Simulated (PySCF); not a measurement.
Gas-phase reaction: BH + 4 C3H5 (allyl) ⇌ BH3 + 3 C4H6 (cyclic)

Computed with PySCF (xtb for GFN2) and rigid-rotor harmonic-oscillator thermochemistry at 1 bar. 'Table' is the NASA 1993 thermochemical table (part measured, part estimated). † marks an energy on the PBE0/def2-TZVP geometry and frequencies; other levels use their own. MP2 freezes the core. Open shells (unrestricted): C3H5 (allyl) (multiplicity 2); the rest are closed-shell singlets. GFN2 has no spin-polarisation term. MP2 isn't extrapolated to the basis-set limit. The table's entry may be an old estimate for BH, C3H5 (allyl), BH3, C4H6 (cyclic) (not checked at source). Warning, spin contamination: C3H5 (allyl) (MP2/def2-TZVPP†).

| level | ΔH°(298 K), kJ |
|---|---|
| table | -541.9 |
| GFN2-xTB | -943.3 |
| M06-2X/def2-TZVP† | (withheld) |
| MP2/def2-TZVPP† | (withheld) |
| PBE0/def2-QZVP† | (withheld) |
| PBE0/def2-TZVP | -533.8 |

Task: Some entries are withheld; supply them.

Result: 
- M06-2X/def2-TZVP†, ΔH°(298 K), kJ: -560.6
- MP2/def2-TZVPP†, ΔH°(298 K), kJ: -694.4
- PBE0/def2-QZVP†, ΔH°(298 K), kJ: -531.4
